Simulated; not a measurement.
in.yaml

```yaml
crystal:
  periodic: [false, false, false]
  atoms:
    - {symbol: Al, position_ang: [0.000000, 0.000000, 0.574312]}
    - {symbol: C, position_ang: [0.000000, 0.000000, -1.315163]}
    - {symbol: H, position_ang: [0.000000, 1.382040, 1.347560]}
    - {symbol: H, position_ang: [0.000000, -1.382040, 1.347560]}
    - {symbol: H, position_ang: [0.000000, 0.000000, -2.397288]}
basis:
  gaussian: {orbitals: def2-mTZVP}
magnetization: {spin_polarized: true, initial_magnetization: 4}
correlation: {method: ccsd, electrons: valence}
accuracy: high
```

```sh
$ dft run in.yaml --threads 1 --pin off --events-out ev --progress --plain --max-ram 2393MiB
```

Output:

```
962 factors; integrals over basis functions are off by at most 3.7e-9 eV
mean field evaluation 1: about -7650.8781 eV, gradient 1.3e1 eV
mean field evaluation 2: about -7650.9620 eV, gradient 1.3e1 eV
mean field evaluation 4: about -7652.4529 eV, gradient 1.7e0 eV
mean field evaluation 8: about -7652.5006 eV, gradient 1.8e-1 eV
mean field evaluation 16: about -7652.5015 eV, gradient 1.5e-3 eV
mean field evaluation 32: about -7652.5238 eV, gradient 6.4e-1 eV
mean field evaluation 64: about -7652.5015 eV, gradient 3.5e-5 eV
mean field evaluation 96: about -7650.8797 eV, gradient 7.9e0 eV
mean field evaluation 128: about -7647.2397 eV, gradient 1.3e1 eV
mean field evaluation 160: about -7650.9770 eV, gradient 1.2e-1 eV
...
mean field -7652.56933207 eV, -281.2267358558 hartree, gradient 3.2e-8 eV, S^2 6.029101; 16 other end points of the search recorded, 0 dependent functions left out
determinant -7652.56933207 eV, -281.2267358558 hartree, with singles and doubles -7656.93439671 eV, -281.3871490226 hartree
determinant -7652.50149510 eV, -281.2242428932 hartree, with singles and doubles -7657.04022751 eV, -281.3910382325 hartree
determinant -7651.74010016 eV, -281.1962621450 hartree, with singles and doubles -7656.24235435 eV, -281.3617169350 hartree
determinant -7650.98274983 eV, -281.1684300338 hartree, with singles and doubles -7655.54035525 eV, -281.3359189439 hartree
determinant -7650.96217816 eV, -281.1676740390 hartree, with singles and doubles -7655.57644177 eV, -281.3372450988 hartree
determinant -7650.28306923 eV, -281.1427172462 hartree, with singles and doubles -7654.56609889 eV, -281.3001156831 hartree
determinant -7650.23740638 eV, -281.1410391673 hartree, with singles and doubles -7654.69360029 eV, -281.3048012730 hartree
determinant -7650.09621875 eV, -281.1358506178 hartree, with singles and doubles -7654.56489526 eV, -281.3000714502 hartree
determinant -7652.56933207 eV, -281.2267358558 hartree, with singles and doubles -7656.99729533 eV, -281.3894605043 hartree
determinant -7652.50149510 eV, -281.2242428932 hartree, with singles and doubles -7657.04063189 eV, -281.3910530935 hartree
6 core orbitals not correlated: weight in the atoms' cores, before any rotation towards them, 1.000 or more for the frozen orbitals, at most 0.000 for the correlated occupied ones
reference -7652.50149510 eV, -281.2242428932 hartree; 7, 3 occupied and 37, 41 virtual orbitals, 962 factors
second order -3.51819829 eV of doubles, -0.00000000 eV of singles
...
cycle   4  -4.53914888 eV  change   -2.0e-7 eV  update   2.9e-7
cycle   5  -4.53914899 eV  change   -1.1e-7 eV  update   1.2e-7
cycle   6  -4.53914903 eV  change   -5.0e-8 eV  update   6.1e-8
cycle   7  -4.53914902 eV  change    1.8e-8 eV  update   3.2e-8
cycle   8  -4.53914920 eV  change   -1.8e-7 eV  update   1.1e-7
cycle   9  -4.53914934 eV  change   -1.5e-7 eV  update   4.8e-8
cycle  10  -4.53914938 eV  change   -3.8e-8 eV  update   1.9e-8
cycle  11  -4.53914940 eV  change   -1.5e-8 eV  update   8.4e-9
cycle  12  -4.53914940 eV  change   -4.0e-9 eV  update   2.8e-9
cycle  13  -4.53914940 eV  change  -9.5e-10 eV  update  7.6e-10
Total energy: -7657.04064450 eV, -281.3910535569 hartree
```

Ran on 1 thread of Intel Xeon Platinum 8259CL, shared host: 17 s wall, 0.2 GiB peak host memory.
